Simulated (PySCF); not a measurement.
# Bond dissociation energies of 1-fluoropropane

Parent: `CCCF` (C3H7F). Atom numbers as in the mapped SMILES `[CH3:1][CH2:2][CH2:3][F:4]`.

Level of theory: M06-2X/def2-TZVP single points in PySCF, grid level 3; every species was optimised with PBE0-D3(BJ)/def2-SVP. Zero-point and thermal terms (298.15 K, 1 bar) come from unscaled PBE0-D3(BJ)/def2-SVP harmonic frequencies, with soft modes damped to free rotors in the entropy.

| bond | r / Å | radicals | BDE(298 K) / kcal/mol | BDFE / kcal/mol | D₀ / kcal/mol | Dₑ / kcal/mol |
| --- | --- | --- | --- | --- | --- | --- |
| C2–C3 | 1.511 | `[CH2]C` + `[CH2]F` | 91.3 | 77.2 | 89.4 | 97.5 |
| C3–H | 1.105 | `CC[CH]F` + H• | 98.0 | 89.2 | 96.4 | 105.3 |
| C2–H | 1.103 | `C[CH]CF` + H• | 98.3 | 89.1 | 96.5 | 106.1 |
| C1–H | 1.102 | `[CH2]CCF` + H• | 100.5 | 91.7 | 98.9 | 108.3 |
| C3–F4 | 1.376 | `[CH2]CC` + F• | 113.7 | 102.8 | 112.2 | 117.7 |

Homolysis to relaxed radicals in the gas phase; the table need not hold every single bond outside rings.

Weakest of these: C2–C3 (91.3 kcal/mol); strongest: C3–F4 (113.7 kcal/mol).

Note: the order of C3–H and C2–H, of C2–H and C1–H is undecided: the gaps lie inside the method's error (some 10 kJ/mol, one structure a species).

Cost: the PySCF run behind this (11 atoms in its input) needed 31 min (wall time) on one thread of Arm Neoverse N1, with a peak memory of 0.56 GiB. The host was shared with other jobs.
